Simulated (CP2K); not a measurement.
# C2H3N (ethenimine), step by step, part 3 of 3

CP2K 2026.2. Earlier steps stand in the parts before.

## 5. The triplet: energy and forces at U-r2SCAN/def2-SVP (run 8)

molecule.inp

```
&GLOBAL
   PROJECT_NAME molecule
   RUN_TYPE ENERGY_FORCE
   PRINT_LEVEL MEDIUM
&END GLOBAL

&FORCE_EVAL
   METHOD QUICKSTEP
   &DFT
      BASIS_SET_FILE_NAME ./def2_svp.basis
      POTENTIAL_FILE_NAME POTENTIAL
      MULTIPLICITY 3
      UKS T
      ! Quickstep
      &QS
         METHOD GAPW
         EPS_DEFAULT 1.0E-10
      &END QS
      &MGRID
         CUTOFF 280
         REL_CUTOFF 50
         NGRIDS 4
      &END MGRID
      &POISSON
         PERIODIC NONE
         POISSON_SOLVER WAVELET
      &END POISSON
      &SCF
         SCF_GUESS ATOMIC
         EPS_SCF 1.0E-06
         MAX_SCF 30
         &OT
            MINIMIZER DIIS
            PRECONDITIONER FULL_SINGLE_INVERSE
         &END OT
         &OUTER_SCF
            EPS_SCF 1.0E-06
            MAX_SCF 5
         &END OUTER_SCF
      &END SCF
      &XC
         &XC_FUNCTIONAL
            &MGGA_X_R2SCAN
            &END MGGA_X_R2SCAN
            &MGGA_C_R2SCAN
            &END MGGA_C_R2SCAN
         &END XC_FUNCTIONAL
      &END XC
      &PRINT
         &MOMENTS
            PERIODIC F
            REFERENCE COM
            MAX_MOMENT 1
         &END MOMENTS
         &MO_CUBES
            NLUMO 1
            NHOMO -1
            WRITE_CUBE F
         &END MO_CUBES
         &HIRSHFELD OFF
         &END HIRSHFELD
      &END PRINT
   &END DFT
   &SUBSYS
      ! vacuum box
      &CELL
         ABC 15.4 15.4 15.4
         PERIODIC NONE
      &END CELL
      &COORD
         C     -0.747400    -0.027890    -0.624830
         C      0.203230     0.067980     0.247860
         N      0.983050     0.291740     1.148490
         H     -0.749950     0.579200    -1.510580
         H     -1.556520    -0.721230    -0.493090
         H      1.867590    -0.189800     1.232160
      &END COORD
      &TOPOLOGY
         &CENTER_COORDINATES
         &END CENTER_COORDINATES
      &END TOPOLOGY
      &KIND C
         BASIS_SET def2-SVP
         POTENTIAL ALL
      &END KIND
      &KIND N
         BASIS_SET def2-SVP
         POTENTIAL ALL
      &END KIND
      &KIND H
         BASIS_SET def2-SVP
         POTENTIAL ALL
      &END KIND
   &END SUBSYS
   &PRINT
      &FORCES ON
      &END FORCES
   &END PRINT
&END FORCE_EVAL
```

The run is started by

```bash
OMP_NUM_THREADS=2 cp2k.psmp molecule.inp > molecule.out
```

Output:

```text
CP2K| version string:                                       CP2K version 2026.2
 CP2K| Input file name                                              molecule.inp

 GLOBAL| Basis set file name                                    ./def2_svp.basis
 GLOBAL| Potential file name                                           POTENTIAL
 GLOBAL| Coordinate file name                                      __STD_INPUT__
 GLOBAL| Method name                                                        CP2K
 GLOBAL| Project name                                                   molecule
 GLOBAL| Run type                                                   ENERGY_FORCE
 GLOBAL| FFT library                                                       FFTW3
 GLOBAL| Diagonalization library                                       ScaLAPACK
 GLOBAL| Global print level                                               MEDIUM
 GLOBAL| Total number of message passing processes                             1
 GLOBAL| Number of threads for this process                                    2
 GLOBAL| CPU model name                                                  UNKNOWN

 CELL| Volume [angstrom^3]:                                          3652.264000
 CELL| Vector a [angstrom]:      15.400     0.000     0.000   |a| =    15.400000
 CELL| Vector b [angstrom]:       0.000    15.400     0.000   |b| =    15.400000
 CELL| Vector c [angstrom]:       0.000     0.000    15.400   |c| =    15.400000
 CELL| Angle (b,c), alpha [degree]:                                    90.000000
 CELL| Angle (a,c), beta  [degree]:                                    90.000000
 CELL| Angle (a,b), gamma [degree]:                                    90.000000
 CELL| Numerically orthorhombic:                                             YES
 CELL| Periodicity                                                          NONE

 GENERATE|  Preliminary Number of Bonds generated:                             0
 GENERATE|  Achieved consistency in connectivity generation.

 DFT| Spin unrestricted (spin-polarized) Kohn-Sham calculation               UKS
 DFT| Multiplicity                                                             3
 DFT| Number of spin states                                                    2
 DFT| Charge                                                                   0
 DFT| Self-interaction correction (SIC)                                       NO
 DFT| Cutoffs: density                                              1.000000E-10
 DFT|          gradient                                             1.000000E-10
 DFT|          tau                                                  1.000000E-10
 DFT|          cutoff_smoothing_range                               0.000000E+00
 DFT| XC density smoothing                                                  NONE
 DFT| XC derivatives                                                          PW

 FUNCTIONAL| MGGA_X_R2SCAN:
 FUNCTIONAL| {scale=1.000, spin-polarized}
 FUNCTIONAL| MGGA_C_R2SCAN:
 FUNCTIONAL| {scale=1.000, spin-polarized}

 QS| Method:                                                                GAPW
 QS| Density plane wave grid type                        NON-SPHERICAL FULLSPACE
 QS| Number of grid levels:                                                    4
 QS| Density cutoff [a.u.]:                                                140.0
 QS| Multi grid cutoff [a.u.]: 1) grid level                               140.0
 QS|                           2) grid level                                46.7
 QS|                           3) grid level                                15.6
 QS|                           4) grid level                                 5.2
 QS| Grid level progression factor:                                          3.0
 QS| Relative density cutoff [a.u.]:                                        25.0
 QS| Interaction thresholds: eps_pgf_orb:                                1.0E-05
 QS|                         eps_filter_matrix:                          0.0E+00
 QS|                         eps_core_charge:                            1.0E-12
 QS|                         eps_rho_gspace:                             1.0E-10
 QS|                         eps_rho_rspace:                             1.0E-10
 QS|                         eps_gvg_rspace:                             1.0E-05
 QS|                         eps_ppl:                                    1.0E-02
 QS|                         eps_ppnl:                                   1.0E-07
 QS| GAPW|      One center basis from orbital basis primitives
 QS| GAPW|                   eps_fit:                                    1.0E-04
 QS| GAPW|                   eps_iso:                                    1.0E-12
 QS| GAPW|                   eps_svd:                                    1.0E-08
 QS| GAPW|                   eps_cpc:                                    1.0E-10
 QS| GAPW|   atom-r-grid: quadrature:                                     GC_LOG
 QS| GAPW|      atom-s-grid:  max l :                                          4
 QS| GAPW|      max_l_rho0 :                                                   2

 ATOMIC KIND INFORMATION

  1. Atomic kind: C                                     Number of atoms:       2

     Orbital Basis Set                                                  def2-SVP

       Number of orbital shell sets:                                           6
[... 200 lines left out ...]
  Step     Update method      Time    Convergence         Total energy    Change
[... 18 lines left out ...]
  Core Hamiltonian energy:                                    -20.15035513688327
  Hartree energy:                                              42.02038364216985
  Exchange-correlation energy:                                 -7.55556272927656
[... 4 lines left out ...]
  Total energy:                                              -132.22283541594871
[... 1 line left out ...]
  outer SCF iter =    1 RMS gradient =   0.38E-02 energy =       -132.2228354159
[... 13 lines left out ...]
  Step     Update method      Time    Convergence         Total energy    Change
[... 18 lines left out ...]
  Core Hamiltonian energy:                                    -20.16486702651490
  Hartree energy:                                              41.94424176467912
  Exchange-correlation energy:                                 -7.61052007514711
[... 4 lines left out ...]
  Total energy:                                              -132.37003772814336
[... 1 line left out ...]
  outer SCF iter =    2 RMS gradient =   0.14E-01 energy =       -132.3700377281
[... 13 lines left out ...]
  Step     Update method      Time    Convergence         Total energy    Change
[... 18 lines left out ...]
  Core Hamiltonian energy:                                    -20.18905038509993
  Hartree energy:                                              41.96387473385740
  Exchange-correlation energy:                                 -7.61058494866812
[... 4 lines left out ...]
  Total energy:                                              -132.37801684275854
[... 1 line left out ...]
  outer SCF iter =    3 RMS gradient =   0.46E-02 energy =       -132.3780168428
[... 13 lines left out ...]
  Step     Update method      Time    Convergence         Total energy    Change
[... 7 lines left out ...]
  Leaving inner SCF loop after reaching    30 steps.

  Electronic density on regular grids:        -16.7441867090        5.2558132910
  Core density on regular grids:               22.0000000000       -0.0000000000
  Hard and soft densities (Lebedev):          -39.0382769078      -33.7824641759
  Total Rho_soft + Rho1_hard - Rho1_soft      -21.9999994409
  Total charge density (r-space):               0.0000005591
  Total Rho_soft + Rho0_soft (g-space):         0.0000005087

  Overlap energy of the core charge distribution:               0.00002128996761
  Self energy of the core charge distribution:               -110.25649185789518
  Core Hamiltonian energy:                                    -20.19125718937091
  Hartree energy:                                              41.96679038800603
  Exchange-correlation energy:                                 -7.61074846112228

  GAPW| Exc from hard and soft atomic rho1:                   -11.16800518412216
  GAPW| local Eh = 1 center integrals:                        -25.11837492525213

  Total energy:                                              -132.37806593978902

  outer SCF iter =    4 RMS gradient =   0.16E-01 energy =       -132.3780659398

  ----------------------------------- OT ---------------------------------------
  Minimizer      : DIIS                : direct inversion
                                         in the iterative subspace
                                         using   7 DIIS vectors
                                         safer DIIS on
  Preconditioner : FULL_SINGLE_INVERSE : inversion of
                                         H + eS - 2*(Sc)(c^T*H*c+const)(Sc)^T
  Precond_solver : DEFAULT
  stepsize       :    0.08000000                  energy_gap     :    0.08000000
  eps_taylor     :   0.10000E-15                  max_taylor     :             4
  ----------------------------------- OT ---------------------------------------

  Step     Update method      Time    Convergence         Total energy    Change
  ------------------------------------------------------------------------------
     1 OT DIIS     0.80E-01   10.9     0.01543586      -132.3782356266 -1.70E-04
     2 OT DIIS     0.80E-01    5.2     0.31131022      -132.1670237152  2.11E-01
     3 OT DIIS     0.80E-01    5.1     0.08301176      -132.3603979567 -1.93E-01
[... 26 lines of this table left out ...]
    30 OT DIIS     0.80E-01    5.4     0.00094541      -132.3790990525 -1.53E-06

  Leaving inner SCF loop after reaching    30 steps.

  Electronic density on regular grids:        -16.7441262183        5.2558737817
  Core density on regular grids:               22.0000000000       -0.0000000000
  Hard and soft densities (Lebedev):          -39.0362441861      -33.7803710205
  Total Rho_soft + Rho1_hard - Rho1_soft      -21.9999993839
  Total charge density (r-space):               0.0000006161
  Total Rho_soft + Rho0_soft (g-space):         0.0000005656

  Overlap energy of the core charge distribution:               0.00002128996761
  Self energy of the core charge distribution:               -110.25649185789518
  Core Hamiltonian energy:                                    -20.19201660025591
  Hartree energy:                                              41.96646327200041
  Exchange-correlation energy:                                 -7.61061882044589

  GAPW| Exc from hard and soft atomic rho1:                   -11.16847601946190
  GAPW| local Eh = 1 center integrals:                        -25.11798031645530

  Total energy:                                              -132.37909905254617

  outer SCF iter =    5 RMS gradient =   0.95E-03 energy =       -132.3790990525

  ----------------------------------- OT ---------------------------------------
  Minimizer      : DIIS                : direct inversion
                                         in the iterative subspace
                                         using   7 DIIS vectors
                                         safer DIIS on
  Preconditioner : FULL_SINGLE_INVERSE : inversion of
                                         H + eS - 2*(Sc)(c^T*H*c+const)(Sc)^T
  Precond_solver : DEFAULT
  stepsize       :    0.08000000                  energy_gap     :    0.08000000
  eps_taylor     :   0.10000E-15                  max_taylor     :             4
  ----------------------------------- OT ---------------------------------------

  Step     Update method      Time    Convergence         Total energy    Change
  ------------------------------------------------------------------------------
     1 OT DIIS     0.80E-01   10.8     0.00075352      -132.3790998110 -7.58E-07
     2 OT DIIS     0.80E-01    5.4     0.01345460      -132.3786670480  4.33E-04
     3 OT DIIS     0.80E-01    5.4     0.00405085      -132.3790695825 -4.03E-04
[... 26 lines of this table left out ...]
    30 OT DIIS     0.80E-01    5.2     0.00045684      -132.3791319697 -6.71E-07

  Leaving inner SCF loop after reaching    30 steps.

  Electronic density on regular grids:        -16.7441638948        5.2558361052
  Core density on regular grids:               22.0000000000       -0.0000000000
  Hard and soft densities (Lebedev):          -39.0353219399      -33.7794864466
  Total Rho_soft + Rho1_hard - Rho1_soft      -21.9999993881
  Total charge density (r-space):               0.0000006119
  Total Rho_soft + Rho0_soft (g-space):         0.0000005614

  Overlap energy of the core charge distribution:               0.00002128996761
  Self energy of the core charge distribution:               -110.25649185789518
  Core Hamiltonian energy:                                    -20.19222271357757
  Hartree energy:                                              41.96665823714005
  Exchange-correlation energy:                                 -7.61056824538421

  GAPW| Exc from hard and soft atomic rho1:                   -11.16844683331616
  GAPW| local Eh = 1 center integrals:                        -25.11808184663954

  Total energy:                                              -132.37913196970499

  outer SCF iter =    6 RMS gradient =   0.46E-03 energy =       -132.3791319697
  outer SCF loop FAILED to converge after    6 iterations or  180 steps

 *******************************************************************************
 *   ___                                                                       *
 *  /   \                                                                      *
 * [ABORT]                                                                     *
 *  \___/     SCF run NOT converged. To continue the calculation regardless,   *
 *    |             please set the keyword IGNORE_CONVERGENCE_FAILURE.         *
 *  O/|                                                                        *
 * /| |                                                                        *
 * / \                                                            qs_scf.F:702 *
 *******************************************************************************

 ===== Routine Calling Stack =====

            4 scf_env_do_scf
            3 qs_energies
            2 qs_forces
            1 CP2K

Program received signal SIGABRT: Process abort signal.
```

Wall time 17 min (2 threads of Arm Neoverse V1, shared host); peak memory 2.2 GiB.

The run stopped without converging.

## 6. Overview of the runs

```
run              level  vacuum round the molecule  iteration cap  partner    energy (Eh)  wall time
  1    r2SCAN/def2-SVP                          3            100     base    -132.531260       13 s
  2  U-r2SCAN/def2-SVP                          3             30  triplet  not converged    3.3 min
  3    r2SCAN/def2-SVP                        3.5            100     base    -132.531268       17 s
  4  U-r2SCAN/def2-SVP                        3.5             30  triplet  not converged    4.2 min
  5    r2SCAN/def2-SVP                        4.5            100     base    -132.531272       35 s
  6  U-r2SCAN/def2-SVP                        4.5             30  triplet  not converged    8.4 min
  7    r2SCAN/def2-SVP                          6            100     base    -132.531268       80 s
  8  U-r2SCAN/def2-SVP                          6             30  triplet  not converged     17 min
```

Convergence of the total energy of singlet C2H3N with the vacuum round the molecule, against the last point:

```
vacuum round the molecule  from the last (mEh)  wall time
                      3 Å               +0.008       13 s
                    3.5 Å               +0.001       17 s
                    4.5 Å               -0.003       35 s
                      6 Å               +0.000       80 s
```

Convergence of the dipole moment of singlet C2H3N with the vacuum round the molecule, against the last point:

```
vacuum round the molecule  from the last (D)  wall time
                      3 Å            -0.0002       13 s
                    3.5 Å            +0.0000       17 s
                    4.5 Å            +0.0000       35 s
                      6 Å            +0.0000       80 s
```

## 7. Outcome

This closing draws on all 3 parts.

| quantity | value |
| --- | --- |
| run 7, r2SCAN/def2-SVP: total energy | -132.53127 Eh |
| run 7, r2SCAN/def2-SVP: dipole moment | 1.39 D |
| run 7, r2SCAN/def2-SVP: HOMO energy | -5.67 eV |
| run 7, r2SCAN/def2-SVP: LUMO energy | -0.73 eV |
| run 7, r2SCAN/def2-SVP: HOMO–LUMO gap | 4.94 eV |
| run 7, r2SCAN/def2-SVP: largest force on an atom | 1.192 eV/Å |

In words: The total energy agrees within 0.001 eV over the runs. All runs together took 35 min, the longest 17 min. 4 of the 8 runs did not end normally.
